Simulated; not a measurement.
Chalcopyrite AgInS₂, treated with PBE0 (PAW).

Excerpt of the program's output:

```
WARN output.stress: scf.exx.energy_threshold = 1e-6 eV is looser than the 8e-8 eV advised for a stress under a hybrid functional (1e-8 eV for each atom of the …
Crystal: 8 atoms, lattice volume = 190.827 Å³
Basis set: ecut = 460 eV, 4251 PW (Γ), exchange–correlation on 100×100×100 points (8 copies of the dense FFT grid, shifted against one another)
Bands: 53, of which v1, the nominal top of the filled ones, is band 44 counted from 1 (43 counted from 0)
Symmetry: 8 space group operations
Space group: I-42d (ITA 122), of the structure as read, at distance tolerance 5.8e-5 Å
k-points: 30 of 216 (time reversal used)
Initial density: superposition of atomic densities (chi_scale 0.1, normalization cell, long waves kept (reshape's long-wave potential 0.01 eV rms))
Functional: x = pbe(κ = 0.804, μ = 0.2195149727645171), c = pbe(β = 0.06672455060314922), warm-up for x = 0.75 pbe(κ = 0.804, μ = 0.2195149727645171) + 0.25 exact, c = pbe(β = 0.06672455060314922)
SCF iter   1: F=—  HF=-29988.839032 eV  |F-HF|=—  |Δ(HF+E_count)|=         —  Δρ=2.77e-2  dr2=1.39e0
SCF iter   2: F=—  HF=-29988.736910 eV  |F-HF|=—  |Δ(HF+E_count)|=   1.02e-1  Δρ=1.21e-2  dr2=2.22e-1
  ...
Crystal: 8 atoms, lattice volume = 190.827 Å³
Initial density: handed on by an earlier stage of this run
Functional: x = 0.75 pbe(κ = 0.804, μ = 0.2195149727645171) + 0.25 exact, c = pbe(β = 0.06672455060314922)
Crystal: 8 atoms, lattice volume = 190.827 Å³
SCF 3 converged in 7 iterations: F = -30003.952779 eV  dr2 = 1.27e-10
Crystal: 8 atoms, lattice volume = 190.827 Å³
SCF iter   2: F=—  HF=-30003.952780 eV  |F-HF|=—  |Δ(HF+E_count)|=   1.02e-9  Δρ=7.84e-7  dr2=1.14e-9
SCF iter   3: F=-30003.952780 eV  HF=-30003.952780 eV  |F-HF|=4.37e-11  |Δ(HF+E_count)|=  2.84e-10  Δρ=1.54e-7  dr2=1.81e-10
SCF 4 converged in 3 iterations: F = -30003.952780 eV  dr2 = 1.81e-10
Free energy (F): -30003.952780 eV
Internal energy: -30003.952780 eV  (E = F + TS)
E sigma→0 (E₀):  -30003.952780 eV
Fermi energy:    7.380074 eV
--- Forces (eV/Å), atoms counted from 1 ---
  atom   1  In     0.00000000    -0.00000000    -0.00000000
  atom   2  In     0.00000000    -0.00000000     0.00000000
  atom   3  Ag     0.00000000    -0.00000000     0.00000000
  atom   4  Ag     0.00000000    -0.00000000     0.00000000
  atom   5  S      0.00000000    -0.45142988    -0.00000000
  atom   6  S     -0.45142988    -0.00000000     0.00000000
  atom   7  S      0.00000000     0.45142988     0.00000000
  atom   8  S      0.45142988    -0.00000000    -0.00000000
--- Stress (GPa, compression-positive) ---
        1.846157      -0.000000      -0.000000
       -0.000000       1.846157       0.000000
       -0.000000       0.000000       1.743390
  P = ⅓ Tr σ = 1.8119 GPa (18.119 kbar)
```

Task: Write an input file that could have produced this run (the log leaves some choices open).

Result: One answer among several that fit: 
Input:
```yaml
crystal:
  lattice:
    - [-2.9008650239, 2.9008650239, 5.6692479262]
    - [2.9008650239, -2.9008650239, 5.6692479262]
    - [2.9008650239, 2.9008650239, -5.6692479262]
  atoms:
    - { symbol: In, position: [0.25, 0.75, 0.5] }
    - { symbol: In, position: [0.5, 0.5, 0.0] }
    - { symbol: Ag, position: [0.0, 0.0, 0.0] }
    - { symbol: Ag, position: [0.75, 0.25, 0.5] }
    - { symbol: S, position: [0.6206365425, 0.625, 0.4956365425] }
    - { symbol: S, position: [0.375, 0.8706365425, 0.9956365425] }
    - { symbol: S, position: [0.1293634575, 0.125, 0.5043634575] }
    - { symbol: S, position: [0.875, 0.3793634575, 0.0043634575] }
basis:
  ecutwfc: 460
  ecutrho_ratio: 4
  xc_grid: 2
kpoints:
  mp_grid: { grid: [6, 6, 6] }
hamiltonian:
  xc: pbe0
  dispersion: none
  pseudopotentials: { paw: { folder: ./paw }, kind: paw }
scf:
  occupations: { method: fermi_dirac, width: 0.01 }
  convergence: { dr2_threshold: 0.0000000008 }
output:
  forces: true
  stress: true
  eigenvalues: true
```

The PAW data were made under PBE.

Note: cell and atoms aren't relaxed at this level (largest force component 0.45 eV/Å, pressure 1.8 GPa).

The program is an electronic-structure code.
